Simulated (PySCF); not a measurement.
**SiH4S (sulfanylsilane) at SVWN5/STO-3G**

Aim: the vertical ionisation energy of SiH4S (sulfanylsilane) at SVWN5/STO-3G, from 2 runs. The job is set up through a Python script.

The results are computed with PySCF 2.14.0.

6 further runs of the same task are left out: 6 set aside as unsound or not needed.

**1. The molecule**

SiH4S: 6 atoms, total charge 0, spin state singlet. As SMILES, `[SiH3]S`. The shape is that of a PBE0-D4/def2-TZVP optimisation.

Bond lengths: Si1–S2 2.137 Å, Si1–H3 1.485 Å, Si1–H4 1.482 Å, Si1–H5 1.485 Å, S2–H6 1.344 Å. Angles: Si1–S2–H6 94.7°, S2–Si1–H3 111.6°, S2–Si1–H4 104.8°, S2–Si1–H5 111.6°, H3–Si1–H4 110.0°, H3–Si1–H5 108.8°, H4–Si1–H5 110.0°.

**2. The energy at SVWN5/STO-3G**

Contents of input.py:

```python
from pyscf import gto, dft

mol = gto.Mole()
mol.atom = '''
Si    -0.320875    -0.497754    -0.823921
S      1.714549    -0.023811     2.632011
H     -3.079876    -0.140407    -0.456558
H      0.205224    -3.133733    -1.610992
H      0.566540     1.287281    -2.798873
H      0.994185     2.387291     2.971216
'''
mol.verbose = 3
mol.spin = 0
mol.unit = 'bohr'
mol.basis = 'sto-3g'
mol.max_memory = 1860
mol.build()

calc0 = dft.RKS(mol)
calc0.xc = 'svwn'
calc0.grids.level = 5
calc0.conv_tol = 1e-10
calc0.kernel()
if not calc0.converged:
    calc0 = calc0.newton().run(calc0.mo_coeff, calc0.mo_occ)

energy = calc0.e_tot
print('E = %.10f Eh' % energy)
```

On the command line:

```sh
$ OMP_NUM_THREADS=1 python input.py
```

What it wrote:

```text
converged SCF energy = -679.677437274028
E = -679.6774372740 Eh
```

It took 1.7 s on 1 thread of Arm Neoverse V2, shared host; peak memory 0.14 GiB.

**3. The doublet cation**

Contents of job.py:

```python
from pyscf import gto, dft

mol = gto.M(
    atom='''
Si  -0.169800  -0.263400  -0.436000
S    0.907300  -0.012600   1.392800
H   -1.629800  -0.074300  -0.241600
H    0.108600  -1.658300  -0.852500
H    0.299800   0.681200  -1.481100
H    0.526100   1.263300   1.572300
''',
    charge=1,
    spin=1,
    max_memory=1860,
    verbose=3,
    basis='sto-3g',
)

mf = dft.UKS(mol, xc='svwn')
mf.grids.level = 5
mf.conv_tol = 1e-10
mf.kernel()
if not mf.converged:
    mf = mf.newton().run(mf.mo_coeff, mf.mo_occ)

energy = mf.e_tot
print('Final energy', energy)
```

On the command line:

```sh
$ OMP_NUM_THREADS=1 python job.py
```

What it wrote:

```text
converged SCF energy = -679.426331620588  <S^2> = 0.75127766  2S+1 = 2.0012773
Final energy -679.4263316205883
```

Run time: 2.8 s. Hardware: 1 thread of Arm Neoverse V2, shared host; peak memory 0.14 GiB.

**4. Summary of results**

Level: SVWN5/STO-3G.

| quantity | value |
| --- | --- |
| singlet SiH4S: total energy | -679.67744 Eh |
| singlet SiH4S: dipole moment | 1.12 D |
| singlet SiH4S: HOMO energy | -1.95 eV |
| singlet SiH4S: LUMO energy | 4.86 eV |
| singlet SiH4S: HOMO–LUMO gap | 6.81 eV |
| doublet cation: total energy | -679.42633 Eh |
| doublet cation: HOMO energy (highest over α and β) | -12.64 eV |
| doublet cation: LUMO energy (lowest over α and β) | -11.41 eV |
| doublet cation: ⟨S²⟩ | 0.751 |
| vertical ionisation energy (to the doublet cation) | 6.833 eV |

The vertical ionisation energy comes to 6.83 eV (659 kJ/mol). The negative HOMO energy of the first species, 1.95 eV, lies 4.88 eV below that difference. In a minimal basis such a difference can be off by several eV, whatever the method. Mulliken charges (singlet SiH4S) run from -0.09 on S2 to +0.33 on Si1; they depend strongly on the basis.
